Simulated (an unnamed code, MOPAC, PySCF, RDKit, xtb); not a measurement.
Noncovalent pair: CH4 (SMILES C) (first 5 atoms) with C2H6 (SMILES CC); geometry from B3LYP-D3(BJ)/def2-TZVP, rigid monomers moved along the line of their centres of mass till C1···H9 is 2.77 Å.
(charge 0, multiplicity 1):
| atom | x (Å) | y (Å) | z (Å) |
|---|---|---|---|
| C | -0.0275 | 0.0229 | 0.1292 |
| H | -0.9849 | -0.4955 | 0.0926 |
| H | 0.2673 | 0.3115 | -0.8789 |
| H | -0.1193 | 0.9120 | 0.7509 |
| H | 0.7267 | -0.6383 | 0.5538 |
| C | -0.3997 | -0.6525 | 3.6268 |
| C | 0.4269 | 0.6298 | 3.6007 |
| H | 0.1972 | -1.5024 | 3.9644 |
| H | -0.7868 | -0.8943 | 2.6354 |
| H | -1.2532 | -0.5607 | 4.3017 |
| H | 0.8128 | 0.8741 | 4.5926 |
| H | -0.1694 | 1.4793 | 3.2610 |
| H | 1.2812 | 0.5379 | 2.9273 |

```json
[
 {"level": "MMFF94", "interaction energy (kcal/mol)": "0.16", "cost": "-"},
 {"level": "PM3", "interaction energy (kcal/mol)": "-0.94", "cost": "-"},
 {"level": "GFN1-xTB", "interaction energy (kcal/mol)": "-0.08", "cost": "-"},
 {"level": "GFN2-xTB", "interaction energy (kcal/mol)": "-0.09", "cost": "-"},
 {"level": "HF/6-31G* (no counterpoise)", "interaction energy (kcal/mol)": "1.53", "cost": "-"},
 {"level": "PBE-D4/def2-TZVPPD", "interaction energy (kcal/mol)": "-0.58", "cost": "×1"},
 {"level": "BP86/6-31G* (no counterpoise)", "interaction energy (kcal/mol)": "1.36", "cost": "-"},
 {"level": "r2SCAN-D3(BJ)/def2-TZVPPD", "interaction energy (kcal/mol)": "-0.47", "cost": "×2"},
 {"level": "B3LYP/3-21G (no counterpoise)", "interaction energy (kcal/mol)": "0.53", "cost": "-"},
 {"level": "B3LYP/6-31G*", "interaction energy (kcal/mol)": "1.25", "cost": "-"},
 {"level": "B3LYP/6-31G* (no counterpoise)", "interaction energy (kcal/mol)": "0.87", "cost": "-"},
 {"level": "B3LYP/6-311+G** (no counterpoise)", "interaction energy (kcal/mol)": "1.24", "cost": "-"},
 {"level": "B3LYP-D3(BJ)/def2-TZVPPD", "interaction energy (kcal/mol)": "-0.48", "cost": "×1"},
 {"level": "CCSD(T)/aug-cc-pVDZ", "interaction energy (kcal/mol)": "-0.24", "cost": "×9"}
]
```

The rows run from -0.94 (PM3) to 1.53 kcal/mol (HF/6-31G* (no counterpoise)).

Interaction energies are E(AB) − E(A) − E(B) at the monomers' geometry in the complex; basis-set methods are counterpoise corrected. Rows marked so take none.

Frozen-core correlation. Rows in 3-21G, 6-311+G**, 6-31G* carry no dispersion term and start afresh at each structure (6-31G* with six Cartesian d functions). The state that PM3 reach isn't checked.

Programs: unnamed code; MOPAC for PM3 (differences of heats of formation); PySCF for 3-21G rows, 6-311+G** rows, 6-31G* rows, the dispersion terms; RDKit for the force fields; xtb for the GFN methods. Each number belongs to the level named beside it.

Costs are rough ratios of core time to PBE/def2-TZVPPD (about 6 s over the structures, on one shared machine); a dash marks a level with no comparable run of its own.
